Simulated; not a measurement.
Computed with an electronic-structure code on PBE0-D4/def2-TZVP structures; ΔE is electronic, products minus reactants. CCSD(T)/CBS adds triple-zeta CCSD(T) − MP2 to the extrapolated MP2 energy (def2 sets, frozen cores). DFT in def2-TZVPP. B3LYP here is the variant with VWN-RPA as its local correlation; programs differ in this. One conformer a species, not always the lowest.

Reaction (substitution at a C–C bond): `CC(F)(F)Cl` + `N=C(O)Cl` → `C/N=C(/O)Cl` + `FC(F)Cl`

```csv
level,ΔE (kcal/mol),difference from CCSD(T)/CBS
revPBE-D4,10.8,-2.1
B97M-V,13.6,0.7
BHLYP-D4,12.2,-0.7
B2PLYP,11.8,-1.1
PBE,11.0,-1.9
B3LYP,11.3,-1.6
r2SCAN0,13.3,0.4
BHLYP,12.3,-0.6
LC-ωPBE,12.9,0.0
MP2/def2-SVP,12.7,-0.2
CCSD/def2-SVP,12.6,-0.3
CCSD(T)/def2-SVP,12.6,-0.3
MP2/def2-TZVPP,12.3,-0.6
SCS-MP2/def2-TZVPP,12.0,-0.9
HF/def2-QZVPP,12.8,-0.1
MP2/CBS(def2),12.7,-0.2
CCSD(T)/CBS,12.9,0
```

Question: What do rigid-rotor, harmonic-oscillator terms from PBE0-D4/def2-TZVP frequencies (298.15 K, 1 bar) make of the CCSD(T)/CBS value? (Estimate.)

Answer: the program gave: ΔZPE = +0.3 kcal/mol, ΔH = +13.3 kcal/mol, ΔS = 12 J/(mol·K), ΔG = +12.5 kcal/mol.

Largest T1 diagnostic among the species: 0.013.

From BLYP to BHLYP (50 % exact exchange), in def2-TZVPP and without D4, ΔE moves by +1.8 kcal/mol. Leaving LDA and LC-ωPBE aside and taking each functional with its dispersion term where it has one, the values, not all of them listed here, spread over 3.0 kcal/mol, from BLYP-D4 to B97M-V.

CCSD(T)/CBS has its own doubt, a few kJ/mol and more with outer-core shells, so smaller differences from it don't rank the levels.

Wall times of runs on species here (5 to 9 atoms): BLYP-D4/def2-TZVPP single point (4 runs), 1.3 to 3 s each; CCSD(T)/def2-SVP single point (4 runs), 0.95 to 6.5 s each; B97M-V/def2-TZVPP single point (4 runs), 5.5 to 13 s each; PBE0-D4/def2-TZVP vibrational analysis (4 runs), 28 s to 3.1 min each. They ran on 2 to 4 threads of various Arm Neoverse and Intel Xeon processors (where recorded). Some hosts were shared, so the times are rough. The program was a development build.
